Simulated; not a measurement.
input.yaml

```yaml
crystal:
  periodic: [false, false, false]
  atoms:
    - { symbol: B, position_ang: [0.393612, -0.034705, -0.013002] }
    - { symbol: "N", position_ang: [0.629447, -0.082558, 1.437818] }
    - { symbol: H, position_ang: [-0.062367, -0.295004, 2.145676] }
    - { symbol: H, position_ang: [1.548278, 0.122383, 1.807975] }
    - { symbol: H, position_ang: [1.332054, 0.25192, -0.693545] }
    - { symbol: O, position_ang: [-0.798054, -0.291901, -0.610077] }
    - { symbol: H, position_ang: [-1.50117, -0.516835, 0.006254] }
basis:
  gaussian: { orbitals: def2-SVP }
hamiltonian:
  xc: pbe0
relax:
  f_tol: 0.03
  max_steps: 50
```

Launched with:

```bash
$ dft run input.yaml --threads 1 --pin off --max-ram 2048MiB --backend cpu --events-out ev --progress --plain --runs-dir out
```

Hardware: 1 thread of Intel(R) Xeon(R) Platinum 8259CL CPU @ 2.50GHz (Skylake/Cascade Lake), with other jobs on the host.

Question: Roughly how long does this run take, and how much memory?

Answer: 10 s, with a peak of 0.14 GiB, for 5 ionic steps.
